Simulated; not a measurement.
CsCl-type CsI: smallest direct gap on the k points sampled by level of theory

No measured value is used here.

```tsv
level (code)	value (eV)
LDA+SOC	3.28
BLYP	4.04
PBE+SOC	(withheld)
PBEsol+SOC	(withheld)
RPBE	4.26
r²SCAN+SOC	4.38
HSE06+SOC	(withheld)
r²SCAN0	(withheld)
Hartree–Fock	11.08
G0W0@HSE06	6.42
G0W0@LDA	5.80
G0W0@PBE	5.96
```

Question: Fill in the missing entries.

Answer: 
- PBE+SOC, value (eV): 3.64
- PBEsol+SOC, value (eV): 3.47
- HSE06+SOC, value (eV): 4.62
- r²SCAN0, value (eV): 6.07

At these levels the smallest gap is indirect and lower: BLYP 3.96, RPBE 4.17, r²SCAN0 5.97, Hartree–Fock 10.97, G0W0@HSE06 6.33, G0W0@LDA 5.72, G0W0@PBE 5.87 eV. Computed values are for a static lattice. Spin–orbit coupling is included only where a level's name says +SOC; with heavier elements it mostly lowers gaps and can invert bands.  G0W0@HSE06: GW on a hybrid start was not checked against another program. Values are at the measured cell. Cutoffs and k meshes differ between the levels. The program's density-functional and Hartree–Fock values are scalar-relativistic unless marked +SOC, with PAW data made under PBE.
